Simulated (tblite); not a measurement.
C6H8 (triplet state).
Numbering: `[CH2:1][C:2](=[CH2:3])[C:4]([CH2:5])=[CH2:6]` (hydrogens: H7, H8 on C1; H9, H10 on C3; H11, H12 on C5; H13, H14 on C6)

The geometry is computed with GFN2-xTB (gas phase). This method treats the open shell by occupation alone, without spin polarisation.

Problem. Give the optimised bond lengths and angles.

Solution. 
```tsv
bond	length (pm)
C1–C2 and 3 like bonds	137.7
C2–C4	149.0
C1–H7 and 3 like bonds	107.5
C1–H8 and 3 like bonds	107.5
```

Bonds in one row agree within 1 pm and their mean is given. A selection of angles:
```tsv
angle	degrees
C2–C1–H7	121.4
C2–C1–H8	120.9
H7–C1–H8	117.7
C1–C2–C3	122.5
C1–C2–C4	118.8
```

Dihedral angles: C1–C2–C4–C5 129° (anticlinal). The mirror-image conformer, all signs reversed, is as good.

Of the pairs four or more bonds apart, C5···H10 is among the closest relative to their van der Waals radii: 2.83 Å, 97 % of the sum of Bondi's values. C2 (carbon bonded to 3 C) is planar (angles 122.5°, 118.8° and 118.8°, sum 360.0°, 0.00 Å off the plane of its three neighbours). C1 (carbon bonded to C and 2 H) is planar (angles 121.4°, 120.9° and 117.7°, sum 360.0°, 0.01 Å off the plane of its three neighbours). The 5 C–C bonds span 1.377 Å (C1–C2, drawn single in one of several resonance forms) to 1.490 Å (C2–C4, drawn single), a spread of 0.113 Å.

Point group: D2 (every atom within 0.08 Å of its image). Its GFN2-xTB frequencies are all real (lowest 81 cm⁻¹). Torsions: H–C1–C2–C3 179° and 1°, C2–C4–C5–H -179° and -1°.

Wall-clock times with 14 atoms in the input: GFN2-xTB geometry optimisation, 0.2 s; GFN2-xTB harmonic vibrations run, 0.23 s. They ran on one thread of Arm Neoverse V2. Each time covers all that its run computed. The hosts were shared with other jobs, which can slow a run.
